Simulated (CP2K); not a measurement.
# AM1 run of Cl2 (chlorine)

Aim: the energy difference between two shapes of Cl2 (chlorine) at AM1, from 2 runs. 

The results are computed with CP2K 2026.2.

2 further runs of the same task are left out: 1 that didn't finish, 1 set aside as unsound or not needed.

## 1. The system as given

Cl2: 2 atoms, total charge 0, spin state singlet. SMILES: `ClCl`. Geometry: relaxed at GFN2-xTB.

Bond lengths: Cl1–Cl2 2.016 Å.

## 2. The energy at AM1

Input file qs.inp:

```
&GLOBAL
 PROJECT qs
 RUN_TYPE ENERGY
 PRINT_LEVEL MEDIUM
&END GLOBAL

&FORCE_EVAL
 METHOD Quickstep
 &DFT
  &QS
   METHOD AM1
   EPS_DEFAULT 1.0E-10
   &SE
    &COULOMB
     CUTOFF [angstrom] 50
     RC_RANGE [angstrom] 0
    &END COULOMB
    &EXCHANGE
     CUTOFF [angstrom] 50
     RC_RANGE [angstrom] 0
    &END EXCHANGE
   &END SE
  &END QS
  &POISSON
   PERIODIC NONE
   POISSON_SOLVER ANALYTIC
  &END POISSON
  &SCF
   SCF_GUESS ATOMIC
   EPS_SCF 1.0E-07
   MAX_SCF 30
   &OT
    MINIMIZER DIIS
    PRECONDITIONER FULL_ALL
   &END OT
   &OUTER_SCF
    EPS_SCF 1.0E-07
    MAX_SCF 5
   &END OUTER_SCF
  &END SCF
  &PRINT
   &MOMENTS
    PERIODIC F
    REFERENCE COM
    MAX_MOMENT 1
   &END MOMENTS
   &MO_CUBES
    NLUMO 1
    NHOMO -1
    WRITE_CUBE F
   &END MO_CUBES
   &HIRSHFELD OFF
   &END HIRSHFELD
  &END PRINT
 &END DFT
 &SUBSYS
  &CELL
   ABC 9.7 8.6 8.9
   PERIODIC NONE
  &END CELL
  &COORD
   Cl     0.859850    -0.286310     0.440860
   Cl    -0.859850     0.286310    -0.440860
  &END COORD
  &TOPOLOGY
   &CENTER_COORDINATES
   &END CENTER_COORDINATES
  &END TOPOLOGY
 &END SUBSYS
&END FORCE_EVAL
```

Command:

```
$ OMP_NUM_THREADS=1 cp2k.psmp -i qs.inp > qs.out 2>&1
```

The program printed:

```text
CP2K| version string:                                       CP2K version 2026.2
[...]
 GLOBAL| Method name                                                        CP2K
[...]
 GLOBAL| Run type                                                         ENERGY
[...]
                             - Atoms:                                          2
[...]
                             - Spherical basis functions:                      8
[...]
 Number of electrons:                                                         14
[...]
     1 OT DIIS     0.15E+00    0.0     0.35159422       -26.7250661109 -2.67E+01
[...]
    12 OT DIIS     0.15E+00    0.0     0.00000007       -27.4649852930 -4.00E-11
  *** SCF run converged in    12 steps ***
  Core-core repulsion energy [eV]:                            319.79522380869025
  Core Hamiltonian energy [eV]:                             -1221.19403400266901
  Two-electron integral energy [eV]:                          308.07710554270597
  Electronic energy [eV]:                                   -1067.15548123131612
  Total energy [eV]:                                         -747.36025742262575
  Atomic reference energy [eV]:                               746.91111256459658
  Heat of formation [kcal/mol]:                               -10.35752730265880
[...]
 SE_DIPOLE| Moment [Debye]          0.00000006      -0.00000003       0.00000003
 SE_DIPOLE| Derivative [a.u.]       0.00000000       0.00000000       0.00000000
 *** WARNING in qs_scf_post_se.F:140 :: Printing of MO cube files not ***
 *** implemented for Semi-Empirical method.                           ***
 ENERGY| Total FORCE_EVAL ( QS ) energy [hartree]            -27.464985293004759
[...]
```

It took 0.34 s on 1 thread of Arm Neoverse V1, shared host.

## 3. The distorted shape

Input file qs.inp:

```
&GLOBAL
  PROJECT_NAME qs
  RUN_TYPE ENERGY
  PRINT_LEVEL MEDIUM
&END GLOBAL
&FORCE_EVAL
  METHOD QUICKSTEP
  &DFT
    &QS
      METHOD AM1
      EPS_DEFAULT 1.0E-10
      &SE
        &COULOMB
          CUTOFF [angstrom] 50
          RC_RANGE [angstrom] 0
        &END COULOMB
        &EXCHANGE
          CUTOFF [angstrom] 50
          RC_RANGE [angstrom] 0
        &END EXCHANGE
      &END SE
    &END QS
    &POISSON
      PERIODIC NONE
      POISSON_SOLVER ANALYTIC
    &END POISSON
    &SCF
      SCF_GUESS ATOMIC
      EPS_SCF 1.0E-07
      MAX_SCF 30
      &OT
        MINIMIZER DIIS
        PRECONDITIONER FULL_ALL
      &END OT
      &OUTER_SCF
        EPS_SCF 1.0E-07
        MAX_SCF 5
      &END OUTER_SCF
    &END SCF
    # extra output
    &PRINT
      &MOMENTS
        PERIODIC F
        REFERENCE COM
        MAX_MOMENT 1
      &END MOMENTS
      &MO_CUBES
        NLUMO 1
        NHOMO -1
        WRITE_CUBE F
      &END MO_CUBES
      &HIRSHFELD OFF
      &END HIRSHFELD
    &END PRINT
  &END DFT
  &SUBSYS
    &CELL
      ABC 9.7 8.6 8.9
      PERIODIC NONE
    &END CELL
    &COORD
      Cl     0.842878    -0.308400     0.423298
      Cl    -0.864918     0.242770    -0.457245
    &END COORD
    &TOPOLOGY
      &CENTER_COORDINATES
      &END CENTER_COORDINATES
    &END TOPOLOGY
  &END SUBSYS
&END FORCE_EVAL
```

Command:

```
$ OMP_NUM_THREADS=1 cp2k.psmp -i qs.inp > qs.out 2>&1
```

The program printed:

```text
CP2K| version string:                                       CP2K version 2026.2
[...]
 GLOBAL| Method name                                                        CP2K
[...]
 GLOBAL| Run type                                                         ENERGY
[...]
                             - Atoms:                                          2
[...]
                             - Spherical basis functions:                      8
[...]
 Number of electrons:                                                         14
[...]
     1 OT DIIS     0.15E+00    0.0     0.35276359       -26.7223801096 -2.67E+01
[...]
    12 OT DIIS     0.15E+00    0.0     0.00000007       -27.4667568894 -2.63E-11
  *** SCF run converged in    12 steps ***
  Core-core repulsion energy [eV]:                            322.10191087392707
  Core Hamiltonian energy [eV]:                             -1221.35888499528505
  Two-electron integral energy [eV]:                          303.69701821678245
  Electronic energy [eV]:                                   -1069.51037588689383
  Total energy [eV]:                                         -747.40846501296676
  Atomic reference energy [eV]:                               746.91111256459658
  Heat of formation [kcal/mol]:                               -11.46922083365644
[...]
 SE_DIPOLE| Moment [Debye]          0.00000007      -0.00000003       0.00000003
 SE_DIPOLE| Derivative [a.u.]       0.00000000       0.00000000       0.00000000
 *** WARNING in qs_scf_post_se.F:140 :: Printing of MO cube files not ***
 *** implemented for Semi-Empirical method.                           ***
 ENERGY| Total FORCE_EVAL ( QS ) energy [hartree]            -27.466756889429075
[...]
```

It took 0.34 s on 1 thread of Arm Neoverse V1, shared host.

## 4. What came out

Level: AM1.

```
                              quantity           value
             first shape: total energy    -27.46499 Eh
            first shape: dipole moment          0.00 D
        first shape: heat of formation  -10.4 kcal/mol
         distorted shape: total energy    -27.46676 Eh
        distorted shape: dipole moment          0.00 D
    distorted shape: heat of formation  -11.5 kcal/mol
energy change with the atoms displaced       -0.048 eV
```

In words: With the atoms displaced the energy falls by 0.05 eV (4.7 kJ/mol). The first shape isn't relaxed at this level, so the change isn't measured from a minimum.
